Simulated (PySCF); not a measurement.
# [AlH3]− (SMILES [AlH3-]) at FCI/SBKJC (core potential)

Aim: the energy change on altering one bond length of [AlH3]− at FCI/SBKJC (core potential), from 2 runs. The job is set up through a Python script.

Program for the calculation: PySCF 2.14.0.

8 further runs of the same task are left out: 8 set aside as unsound or not needed.

## 1. The molecule

[AlH3]−: 4 atoms, total charge -1, spin state doublet. SMILES: `[AlH3-]`. The shape comes from GFN2-xTB, which is rough for such elements, and wasn't checked as a minimum.

Bond lengths: Al1–H2 1.684 Å, Al1–H3 1.685 Å, Al1–H4 1.685 Å. Angles: H2–Al1–H3 101.1°, H2–Al1–H4 101.1°, H3–Al1–H4 101.1°.

## 2. A single-point energy at FCI/SBKJC (core potential)

Contents of run.py:

```python
from pyscf import gto, scf, mcscf

mol = gto.M(
    atom=[
    ('Al', (-0.161060, 0.455350, -0.307260)),
    ('H', (0.471920, 0.754070, 1.224440)),
    ('H', (-1.350110, -0.683860, 0.050500)),
    ('H', (1.039250, -0.525560, -0.967690)),
],
    spin=1,
    max_memory=1860,
    charge=-1,
    verbose=3,
    basis='sbkjc',
    ecp={'Al': 'sbkjc'},
)

mf = scf.ROHF(mol)
mf.conv_tol = 1e-10
mf.kernel()
if not mf.converged:
    mf = mf.newton().run(mf.mo_coeff, mf.mo_occ)

cas = mcscf.CASCI(mf, mf.mo_coeff.shape[-1] - 0, (mol.nelec[0] - 0, mol.nelec[1] - 0))  # full CI above the frozen core
cas.fix_spin_(ss=0.75)
cas.kernel()
energy = cas.e_tot
print(f'total energy: {energy:.8f} hartree')
```

Run with:

```sh
$ OMP_NUM_THREADS=1 python run.py
```

Standard output:

```text
converged SCF energy = -3.58002680751691
CASCI E = -3.64178930228807  E(CI) = -7.07901544695908  S^2 = 0.7500000
total energy: -3.64178930 hartree
```

Run time: 12 s. Hardware: 1 thread of Arm Neoverse V1, shared host; peak memory 0.19 GiB.

## 3. The distorted shape, same level

Contents of calc.py:

```python
from pyscf import gto, scf, mcscf

molecule = gto.Mole()
molecule.atom = [
    ('Al', (0.433478, 1.024968, -0.486144)),
    ('H', (1.066458, 1.323688, 1.045556)),
    ('H', (-1.350110, -0.683860, 0.050500)),
    ('H', (1.633788, 0.044058, -1.146574)),
]
molecule.verbose = 3
molecule.spin = 1
molecule.ecp = {'Al': 'sbkjc'}
molecule.basis = 'sbkjc'
molecule.max_memory = 1860
molecule.charge = -1
molecule.build()

mf = scf.ROHF(molecule)
mf.conv_tol = 1e-10
mf.kernel()
if not mf.converged:
    mf = mf.newton().run(mf.mo_coeff, mf.mo_occ)

cas = mcscf.CASCI(mf, mf.mo_coeff.shape[-1] - 0, (molecule.nelec[0] - 0, molecule.nelec[1] - 0))  # full CI above the frozen core
cas.fix_spin_(ss=0.75)
cas.kernel()
e_tot = cas.e_tot
print(f'total energy: {e_tot:.8f} hartree')
```

Run with:

```sh
$ OMP_NUM_THREADS=1 python calc.py
```

Standard output:

```text
converged SCF energy = -3.53140376903159
CASCI E = -3.60336629679534  E(CI) = -6.64085220164794  S^2 = 0.7500000
total energy: -3.60336630 hartree
```

It took 18 s on 1 thread of Arm Neoverse V1, shared host; peak memory 0.2 GiB.

## 4. Results

At FCI/SBKJC (core potential):

```
                                                          quantity        value
                                         first shape: total energy  -3.64179 Eh
                                   first shape: correlation energy    -61.8 mEh
                                     distorted shape: total energy  -3.60337 Eh
                               distorted shape: correlation energy    -72.0 mEh
energy change with the Al1–H3 bond stretched from 1.685 to 2.528 Å     1.046 eV
```

In words: With the Al1–H3 bond stretched from 1.685 to 2.528 Å the energy rises by 1.05 eV (101 kJ/mol). The first shape isn't relaxed at this level, so the change isn't measured from a minimum. Mulliken charges (first shape) of the mean-field density run from -0.30 on H3 to -0.09 on Al1; they depend strongly on the basis. 
